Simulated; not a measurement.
C4H5F can be A, `FC1C=CC1`, or B, `CC#CCF`.

Gas-phase electronic energies from the program, PBE0-D4/def2-TZVP geometries. CCSD(T)/CBS is the MP2 limit (def2-TZVPP, def2-QZVPP) plus CCSD(T) − MP2 in def2-TZVPP, frozen cores. DFT in def2-TZVPP. B3LYP here is the variant with VWN-RPA as its local correlation; programs differ in this.

(1) Which isomer does CCSD(T)/CBS put lower? Give the gap. (An estimate is asked.)

(2) Give E(B) − E(A) in kJ/mol with CCSD(T)/def2-SVP, B3LYP-D4, PBE0-D4, BLYP-D4, PBE-D4, CCSD(T)/def2-TZVPP, B3LYP. (Best estimate.)

(3) Does the order hold for the free energy at 298.15 K (harmonic terms from PBE0-D4)? (An estimate is asked.)

Largest T1 diagnostic: 0.011.

## Answers

(1) The program gave: A, by 18.8 kJ/mol.

(2) The calculation gave: CCSD(T)/def2-SVP 19.3, B3LYP-D4 6.4, PBE0-D4 30.6, BLYP-D4 -0.3, PBE-D4 24.2, CCSD(T)/def2-TZVPP 17.5, B3LYP 1.5. None reverses the order clearly.

(3) Computed: Yes: G(B) − G(A) = +4.8 kJ/mol. Modes under 60 cm⁻¹, often nearly free rotors, make the harmonic entropy too high.

Leaving LDA and LC-ωPBE aside and taking each functional with its dispersion term where it has one, the values spread over 30.9 kJ/mol, from BLYP-D4 to PBE0-D4. LDA lies +21.0 kJ/mol from PBE without D4. From PBE to PBE0 (25 % exact exchange), in def2-TZVPP and without D4, E(B) − E(A) moves by +7.1 kJ/mol.

Wall times of runs on species here (10 atoms): BLYP-D4/def2-TZVPP single point (2 runs), 1.6 to 3.1 s each; B3LYP-D4/def2-TZVPP single point (2 runs), 3.3 to 6 s each; PBE0-D4/def2-TZVP relaxation (2 runs), 24 to 47 s each; PBE0-D4/def2-TZVP vibrational analysis (2 runs), 3.6 to 4.5 min each. They ran on 2 threads (processor not recorded). The program was a development build.
